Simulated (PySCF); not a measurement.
# `C=COC(C)C`, C$_{5}$H$_{10}$O

Molfile (atoms numbered from 1):
```
C5H10O
     RDKit          3D

 16 15  0  0  0  0  0  0  0  0999 V2000
    2.4611   -0.3584    0.2825 C   0  0  0  0  0  0  0  0  0  0  0  0
    1.6095    0.3170    1.0642 C   0  0  0  0  0  0  0  0  0  0  0  0
    0.3122    0.5925    0.8690 O   0  0  0  0  0  0  0  0  0  0  0  0
   -0.3336    0.1231   -0.3092 C   0  0  0  0  0  0  0  0  0  0  0  0
   -1.5362    1.0183   -0.5207 C   0  0  0  0  0  0  0  0  0  0  0  0
   -0.7087   -1.3417   -0.1637 C   0  0  0  0  0  0  0  0  0  0  0  0
    2.1823   -0.8162   -0.6677 H   0  0  0  0  0  0  0  0  0  0  0  0
    3.4970   -0.4603    0.6070 H   0  0  0  0  0  0  0  0  0  0  0  0
    1.9421    0.7472    2.0147 H   0  0  0  0  0  0  0  0  0  0  0  0
    0.3619    0.2474   -1.1604 H   0  0  0  0  0  0  0  0  0  0  0  0
   -2.2249    0.9392    0.3343 H   0  0  0  0  0  0  0  0  0  0  0  0
   -1.2246    2.0683   -0.6154 H   0  0  0  0  0  0  0  0  0  0  0  0
   -2.0784    0.7288   -1.4327 H   0  0  0  0  0  0  0  0  0  0  0  0
   -1.1898   -1.7093   -1.0825 H   0  0  0  0  0  0  0  0  0  0  0  0
    0.1739   -1.9655    0.0355 H   0  0  0  0  0  0  0  0  0  0  0  0
   -1.4146   -1.4677    0.6715 H   0  0  0  0  0  0  0  0  0  0  0  0
  1  2  2  0
  2  3  1  0
  3  4  1  0
  4  5  1  0
  4  6  1  0
  1  7  1  0
  1  8  1  0
  2  9  1  0
  4 10  1  0
  5 11  1  0
  5 12  1  0
  5 13  1  0
  6 14  1  0
  6 15  1  0
  6 16  1  0
M  END
```

Method used: TDDFT CAM-B3LYP/def2-TZVPD excited states, vertical, gas phase (PySCF 2.14.0). Geometry: PBE0-D3(BJ)/def2-SVP.

States above about 7.9 eV (minus the energy of the highest occupied orbital) lie near or above the ionisation threshold and depend on the basis.

**Question.** How strongly do the lowest singlets absorb one photon, and two photons of half the energy?

**Answer.** δ for parallel linear polarisation; σ at the peak of a Lorentzian of half width 0.1 eV, single beam; Ω is circular over linear.
| state | E (eV) | f | photon λ (nm) | δ (au) | σ (GM) | Ω | main |
| --- | --- | --- | --- | --- | --- | --- | --- |
| S1 | 6.12 | 0.035 | 405 | 45.4 | 0.62 | 1.28 | HOMO→LUMO 0.68, HOMO→LUMO+1 0.21 |
| S2 | 6.51 | 0.017 | 381 | 40.4 | 0.63 | 1.43 | HOMO→LUMO+2 0.82 |
| S3 | 6.72 | 0.188 | 369 | 103 | 1.70 | 0.26 | HOMO→LUMO+3 0.56, HOMO→LUMO+4 0.26 |
| S4 | 6.95 | 0.011 | 357 | 42 | 0.74 | 1.32 | HOMO→LUMO+1 0.51, HOMO→LUMO 0.17 |
| S5 | 7.31 | 0.060 | 339 | 42.5 | 0.83 | 1.02 | HOMO→LUMO+4 0.65, HOMO→LUMO+3 0.21 |
| S6 | 7.74 | 0.006 | 321 | 65 | 1.43 | 1.19 | HOMO→LUMO+5 0.67, HOMO→LUMO+10 0.08 |

Among these, the strongest one-photon state is S3, the strongest two-photon state S3, with a dipole change of 1.9 D (relaxed, norm of the difference vector).

Run time: the PySCF run behind this (16 atoms in its input) needed 91 s (wall time) on one thread of Arm Neoverse V2. The host was shared with other jobs.
